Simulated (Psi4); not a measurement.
**H3O+ (oxonium) at MP2/def2-QZVPP (density fitting, density fitting for correlation, sweep point 12)**

What is the vertical electron affinity of H3O+ (oxonium) at MP2/def2-QZVPP (density fitting, density fitting for correlation, sweep point 12)? 

Program for the calculation: Psi4 1.11.

## 1. The molecule

The species is H3O+ (4 atoms), meant as a singlet with charge +1. As SMILES, `[OH3+]`. Geometry: relaxed at PBE0-D4/def2-TZVP.

Bond lengths: O1–H2 0.978 Å, O1–H3 0.978 Å, O1–H4 0.978 Å. Angles: H2–O1–H3 113.0°, H2–O1–H4 113.0°, H3–O1–H4 113.0°.

## 2. A single-point energy at MP2/def2-QZVPP (density fitting, density fitting for correlation, sweep point 12)

Contents of h3o.in:

```
memory 1.6 GB

molecule geom {
  1 1
  O      0.181970    -0.056700    -0.052760
  H      0.219060     0.918440     0.015140
  H     -0.408890    -0.368290    -0.767380
  H      0.007860    -0.493450     0.805020
  symmetry c1
}

set {
  basis def2-QZVPP
  puream true
  scf_type df
  num_frozen_docc 1
}

energy_value, wavefunction = energy("mp2", return_wfn=True)
```

Launch:

```
$ psi4 -n 1 h3o.in h3o.out
```

h3o.out:

```text
[...]
  Running in c1 symmetry.
[...]
  Nuclear repulsion =   13.956307360664804
[...]
  Multiplicity = 1
[...]
  Nalpha       = 5
  Nbeta        = 5
[...]
    Number of basis functions: 147
[...]
   @DF-RHF iter   1:   -76.30399009780172    9.27069e-03   2.05715e-03 ADIIS/DIIS
[...]
   @DF-RHF iter   9:   -76.34667214288829   -4.27747e-12   3.11845e-09 DIIS
[...]
    Orbital Energies [Eh]
    ---------------------
    Doubly Occupied:
       1A    -20.998536     2A     -1.797636     3A     -1.134236
       4A     -1.134206     5A     -0.951599
[...]
  @DF-RHF Final Energy:   -76.34667214288829
   => Energetics <=
    Nuclear Repulsion Energy =             13.9563073606648036
    One-Electron Energy =                -128.5735330807660830
    Two-Electron Energy =                  38.2705535772129721
    Total Energy =                        -76.3466721428883091
[...]
 Multipole Moments:
 ------------------------------------------------------------------------------------
     Multipole            Electronic (a.u.)      Nuclear  (a.u.)        Total (a.u.)
 ------------------------------------------------------------------------------------
 L = 1.  Multiply by 2.5417464519 to convert [e a0] to [Debye]
 Dipole X            :          0.0019094           -0.5737000           -0.5717906
 Dipole Y            :         -0.0005683            0.1787591            0.1781908
 Dipole Z            :         -0.0005774            0.1663531            0.1657757
 Magnitude           :                                                    0.6214322
[...]
```

Wall time 4.2 s (1 thread of Intel Xeon at 2.70GHz, shared host); peak memory 0.26 GiB.

## 3. Doublet neutral H3O at the same level

Contents of calc.in:

```
memory 1600 mb

molecule {
  0 2
  O      0.181970    -0.056700    -0.052760
  H      0.219060     0.918440     0.015140
  H     -0.408890    -0.368290    -0.767380
  H      0.007860    -0.493450     0.805020
  units angstrom
  symmetry c1
}

set reference uhf
set puream true
set scf_type df
set num_frozen_docc 1
set maxiter 100

energy('mp2/def2-QZVPP')
```

Launch:

```
$ psi4 -n 1 calc.in calc.out
```

calc.out:

```text
[...]
  Running in c1 symmetry.
[...]
  Nuclear repulsion =   13.956307360664804
[...]
  Multiplicity = 2
[...]
  Nalpha       = 6
  Nbeta        = 5
[...]
    Number of basis functions: 147
[...]
   @DF-UHF iter   1:   -76.45579559285299   -1.42535e-01   2.43356e-03 DIIS/ADIIS
[...]
   @DF-UHF iter  11:   -76.50842163649457   -3.17470e-11   4.78983e-09 DIIS
[...]
   @S^2 Observed:                7.523635954E-01
[...]
    Orbital Energies [Eh]
    ---------------------
    Alpha Occupied:
       1A    -20.707246     2A     -1.528748     3A     -0.848685
       4A     -0.848656     5A     -0.675429     6A     -0.166378
    Alpha Virtual:
       7A      0.098091     8A      0.098100     9A      0.265373
      10A      0.309699    11A      0.309720    12A      0.354474
      13A      0.449412    14A      0.449416    15A      0.518977
      16A      0.519011    17A      0.627961    18A      0.826839
      19A      0.861947    20A      0.861964    21A      0.889828
      22A      0.952054    23A      1.012741    24A      1.012752
      25A      1.108259    26A      1.108293    27A      1.148634
[...]
  @DF-UHF Final Energy:   -76.50842163649457
   => Energetics <=
    Nuclear Repulsion Energy =             13.9563073606648036
    One-Electron Energy =                -131.6069800787799409
    Two-Electron Energy =                  41.1422510816205573
    Total Energy =                        -76.5084216364945746
  UHF NO Occupations:
  HONO-2 :    4  A 1.9995305
  HONO-1 :    5  A 1.9995303
[...]
 Multipole Moments:
 ------------------------------------------------------------------------------------
     Multipole            Electronic (a.u.)      Nuclear  (a.u.)        Total (a.u.)
 ------------------------------------------------------------------------------------
 L = 1.  Multiply by 2.5417464519 to convert [e a0] to [Debye]
 Dipole X            :          0.6061681           -0.5737000            0.0324681
 Dipole Y            :         -0.1888588            0.1787591           -0.0100997
 Dipole Z            :         -0.1757427            0.1663531           -0.0093895
 Magnitude           :                                                    0.0352753
[...]
```

It took 4.8 s on 1 thread of Intel Xeon at 2.70GHz, shared host; peak memory 0.26 GiB.

## 4. Summary of results

Level: MP2/def2-QZVPP (density fitting, density fitting for correlation, sweep point 12), 1 core orbital frozen.

```
                                                                       quantity         value
                                                     singlet H3O+: total energy  -76.62186 Eh
                              singlet H3O+: HOMO energy (Hartree–Fock orbitals)     -25.89 eV
                              singlet H3O+: LUMO energy (Hartree–Fock orbitals)      -4.29 eV
                            singlet H3O+: HOMO–LUMO gap (Hartree–Fock orbitals)      21.60 eV
                       singlet H3O+: correlation energy (1 core orbital frozen)    -275.2 mEh
                                              doublet neutral H3O: total energy  -76.80504 Eh
doublet neutral H3O: HOMO energy (Hartree–Fock orbitals) (highest over α and β)      -4.53 eV
 doublet neutral H3O: LUMO energy (Hartree–Fock orbitals) (lowest over α and β)       2.25 eV
                doublet neutral H3O: correlation energy (1 core orbital frozen)    -296.6 mEh
                         doublet neutral H3O: ⟨S²⟩ of the reference determinant         0.752
                            vertical electron affinity (to the doublet neutral)      4.985 eV
```

In words: At fixed nuclei the extra electron is bound by 4.98 eV (115 kcal/mol).
